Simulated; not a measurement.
PBE exchange is replaced step by step with exact exchange (0 % is PBE, 25 % PBE0; no dispersion term), basis def2-TZVP. System: C₅ (the lowest singlet isomer of a short search). Charge 0, multiplicity 1. Geometry: PBE-D4/def2-SVP, each spin state at its own.

Left out: 35, 50 %, where a state is spin-contaminated, unstable or flagged.

Geometry of the singlet:

Cartesian coordinates in Å:
```
C 0.000 -0.001 -0.001
C -1.590 1.872 -0.868
C 1.591 -1.871 0.868
C 0.791 -0.934 0.434
C -0.792 0.933 -0.433
```

At PBE0-D4/def2-TZVP the charge 0 triplet is spin-contaminated (final ⟨S²⟩ up to 2.23, 2.00 for a pure state). At PBE with 5 % exact exchange/def2-TZVP, PBE with 10 % exact exchange/def2-TZVP, PBE with 15 % exact exchange/def2-TZVP, PBE0-D4/def2-TZVP the charge 0 quintet is spin-contaminated (final ⟨S²⟩ up to 6.25, 6.00 for a pure state). The structure comes from a short search, and lower isomers may exist.

```tsv
exact exchange (%)	HOMO (eV)	LUMO (eV)	gap (eV)	triplet − singlet (kJ/mol)	quintet − singlet (kJ/mol)
0	-7.94	-5.67	2.28	182.3	309.1
5	-8.28	-5.52	2.76	186.9	299.3
10	-8.61	-5.37	3.24	189.9	289.2
15	-8.90	-5.22	3.68	191.0	278.7
25	-9.25	-4.92	4.33	186.2	256.9
```

The spin gap doesn't follow a straight line here, which points to a change of state along the sweep.

Cost: 15 timed runs behind this (inputs of 5 atoms) took 0.75 to 8.5 s of wall time each (median 1.7 s), on 4 threads of Arm Neoverse V2. Among them: PBE-D4/def2-TZVP single point (3 runs), 0.75 to 3.6 s each; PBE0-D4/def2-TZVP single point (3 runs), 1 to 4.2 s each. Each time covers all that its run computed. The hosts were shared with other jobs. The program was a development build.
